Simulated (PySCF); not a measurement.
The vertical singlet excitations below were computed for one of the candidates. Method used: TDDFT CAM-B3LYP/def2-SVPD, vertical, gas phase, core orbitals frozen in the response (PySCF). Geometries: GFN2-xTB, one conformer each.

| state | E (eV) | f |
| --- | --- | --- |
| S1 | 6.52 | 0.075 |
| S2 | 6.58 | 0.092 |
| S3 | 6.75 | 0.069 |
| S4 | 7.31 | 0.208 |
| S5 | 7.62 | 0.020 |
| S6 | 7.91 | 0.025 |
| S7 | 7.92 | 0.026 |
| S8 | 8.31 | 0.017 |

Task: Which candidate is it?
A. `CC(C)P(C)C`
B. `O=C1C=CCC1`
C. `C1CCOCC1`

Result: A. Its S1 lies at 6.52 eV; the nearest of the others has S1 at 7.21 eV. S1 is HOMO→LUMO (57%), HOMO→LUMO+2 (33%). Löwdin shares by element: HOMO phosphorus 60%, carbon 30% or more; LUMO carbon 40% or more (atoms not listed hold the other 60%). At the same level the other candidates give, for their lowest levels:
- `O=C1C=CCC1`: 4.01 eV (f 0.000); 6.26 eV (f 0.327); 7.02 eV (f 0.000); 7.18 eV (f 0.017); 7.64 eV (f 0.009); T1 3.55 eV; HOMO -8.63, LUMO -0.27 eV
- `C1CCOCC1`: 7.21 eV (f 0.007); 7.76 eV (f 0.057); 7.91 eV (f 0.039); 8.04 eV (f 0.006); 8.42 eV (f 0.002); T1 7.04 eV; HOMO -8.64, LUMO 1.42 eV

The values belong to the conformer `[CH3:1][CH:2]([CH3:3])[P:4]([CH3:5])[CH3:6]`: C1–C2–P4–C5 -167°.
Triplets come from the Tamm–Dancoff approximation.

Timing: 3 timed runs behind this (TDDFT CAM-B3LYP/def2-SVPD; inputs of 12 to 19 atoms) needed 21 to 58 s of wall time each, on one thread of Arm Neoverse V1 (where recorded). Some hosts were shared with other jobs, which can slow a run.
